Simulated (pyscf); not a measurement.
Addition across a multiple bond or ene-type step: O=Mo(F)(F)(F)–F + H₂ -> HO–MoH(F)(F)(F)–F

Gas phase, singlet surface, charge 0. Bonds broken: H7–H8. Bonds formed: Mo2–H8, O6–H7. Single points on ωB97X-D3(BJ)/def2-SVP structures (PySCF, gas phase).

Transition state (Å):

```xyz
8

F      0.2910    -0.3440     1.1026
Mo    -0.9858     0.0891    -0.1356
F     -2.2124     0.3101    -1.4771
F     -1.3490    -1.7184    -0.2363
F     -2.2430     0.3813     1.1536
O     -0.0693     1.4954    -0.6648
H      0.3841     0.6443    -1.3290
H      0.1870    -0.4770    -1.4277
```

One imaginary mode, 1582i cm⁻¹; descent along it reached the two sides named.

| bond | change | reactant side (Å) | saddle | product side |
|---|---|---|---|---|
| H7–H8 | breaks | 0.760 | 1.143 | 2.479 |
| Mo2–H8 | forms | 3.6 | 1.835 | 1.647 |
| O6–H7 | forms | 2.9 | 1.171 | 0.969 |

Electronic energies relative to the separated reactants (kcal/mol):

```csv
level,barrier,reaction energy,reverse barrier
ωB97X-D3(BJ)/def2-TZVP,56.2,+27.8,28.4
PBE/def2-TZVP,47.8,+27.9,19.9
r²SCAN/def2-TZVP,49.2,+27.2,22.0
B3LYP-D3(BJ)/def2-TZVP,53.6,+27.2,26.4
PBE0-D3(BJ)/def2-TZVP,50.3,+25.3,25.0
M06-2X/def2-TZVP,56.7,+26.6,30.1
ωB97M-D3(BJ)/def2-TZVP,54.9,+26.7,28.1
HF/def2-TZVP,68.8,+27.7,41.1
```

With ωB97M-D3(BJ)/def2-TZVP energies and thermal terms (ideal gas, 1 atm, RRHO with modes under 100 cm⁻¹ raised to 100, one conformer, R ln 2 for chiral ones without a mode under 150 cm⁻¹), in kcal/mol:

| T (K) | ΔH‡ | ΔG‡ | ΔH | ΔG |
|---|---|---|---|---|
| 298 | 55.8 | 63.6 | +31.2 | +38.8 |
| 600 | 54.9 | 72.0 | +30.7 | +46.7 |
| 900 | 54.6 | 80.6 | +30.8 | +54.8 |
| 1200 | 54.7 | 89.3 | +31.2 | +62.7 |

At the saddle there is also a short H–Mo contact that neither side keeps. The same reactants have a lower exit, to O=MoH(F)(F)–F + HF (barrier +37.8 kcal/mol at ωB97M-D3(BJ)/def2-TZVP, against +54.9 kcal/mol here). One saddle was located; it need not be the lowest between these sides. Elements past Kr carry the def2 core potentials, without spin-orbit coupling.
